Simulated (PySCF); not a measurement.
TDDFT excited states: C2H2N2

Compound: N-cyanomethanimine, C2H2N2.
SMILES with atom numbers: `[CH2:1]=[N:2][C:3]#[N:4]` (hydrogens: H5, H6 on C1)

Method used: TDDFT CAM-B3LYP/def2-SVPD, vertical, gas phase, core orbitals frozen in the response in PySCF. Geometry: GFN2-xTB; no solvent, vibrations or thermal averaging.

Q: List the vertical singlet excitations with oscillator strengths and describe the spectrum.

A: 

| state | E (eV) | E (hartree) | f | symmetry | main configurations (H = HOMO, L = LUMO) |
| --- | --- | --- | --- | --- | --- |
| S1 | 3.90 | 0.1434 | 0.0005 | – | H→L (98%) |
| S2 | 6.23 | 0.2290 | 0.160 | A′ | H-1→L (79%), H→L+1 (10%) |
| S3 | 6.66 | 0.2449 | 0.0025 | A″ | H-3→L (60%), H-2→L (32%) |
| S4 | 7.38 | 0.2712 | 0.0086 | A″ | H-2→L (65%), H-3→L (31%) |
| S5 | 7.50 | 0.2755 | 0.184 | A′ | H→L+1 (76%), H-1→L (11%), H→L+2 (9%) |
| S6 | 7.79 | 0.2861 | 0.0006 | – | H-1→L+1 (67%), H-1→L+2 (13%), H-1→L+3 (13%) |
| S7 | 8.59 | 0.3158 | 0.023 | A′ | H→L+2 (83%), H→L+1 (10%) |
| S8 | 9.00 | 0.3308 | 0.375 | A′ | H→L+3 (44%), H-4→L (22%), H-1→L+5 (13%) |

Triplets (Tamm–Dancoff): T1 3.39 eV, H→L (96%); T2 3.95 eV, H-1→L (92%); T3 6.12 eV, H-2→L (44%), H-3→L (40%).

The lowest singlet lies at 3.90 eV (318 nm, ultraviolet) and is very weak; its leading configuration is HOMO→LUMO (98%). The strongest level in the table is S8 at 9.00 eV (138 nm, f = 0.375). It is the last of those listed, so stronger ones may follow. Löwdin shares by element: HOMO nitrogen 68%, carbon 26%; LUMO carbon 47%, nitrogen 40%. Weighted by f, the mean energy of these states is 8.00 eV. Of the 8 states listed, 4 reach f = 0.01 and none stays under 0.0005. The listed states span 5.10 eV, and the widest gap between neighbours is 2.33 eV (S1 to S2). Symmetry labels in Cs follow from the direction of the transition dipole and are given only for states with f of 0.002 or more. Singlets were solved by full linear response, triplets in the Tamm–Dancoff approximation.

Time and hardware: the TDDFT CAM-B3LYP/def2-SVPD run behind this (6 atoms in its input) took 4.7 s of wall time on one thread (processor not recorded).
